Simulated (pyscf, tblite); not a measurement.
# Routes from `[CH3][SnH3]`

Candidate steps break at most two bonds and form at most two. Each was searched with GFN2-xTB (tblite) first. Optimised with ωB97X-D3(BJ)/def2-SVP in PySCF. Energies: ωB97M-D3(BJ)/def2-TZVP, kcal/mol, from the reactant's lowest minimum found, singlet surface; ΔG‡ with ideal gas, 1 atm, RRHO with modes under 100 cm⁻¹ raised to 100, one conformer, R ln 2 for chiral ones without a mode under 150 cm⁻¹.

```tsv
products	type	ΔE‡	ΔE	ΔG‡ 298 K	ΔG‡ 900 K	ν‡ (cm⁻¹)
CH₄ + SnH₂ [singlet]	1,1-elimination	58.5	+11.0	56.3	54.9	1325i
H₂C=SnH₂ + H₂	elimination	96.9	+60.9	91.5	90.3	1777i
```

Row 1: On the product side the descent ends in a complex, 4.3 kcal/mol under the separated species and 50.1 kcal/mol under the saddle at ωB97X-D3(BJ)/def2-TZVP. 

Candidates for which no direct saddle was found, with how the search ended (this doesn't prove that none exists):
- H₃C–SnH: + H₂: search ended without exactly one imaginary mode
- CH₂ + SnH₄: products over 85 kcal/mol up at GFN2-xTB; not searched further
- :HC–SnH₃ + H₂: products over 85 kcal/mol up at GFN2-xTB; not searched further

Plain bond fissions and candidates not yet searched are not listed, and one of them may be faster. Each barrier is that of the saddle found; lower ones may exist. Elements past Kr carry the def2 core potentials, without spin-orbit coupling.
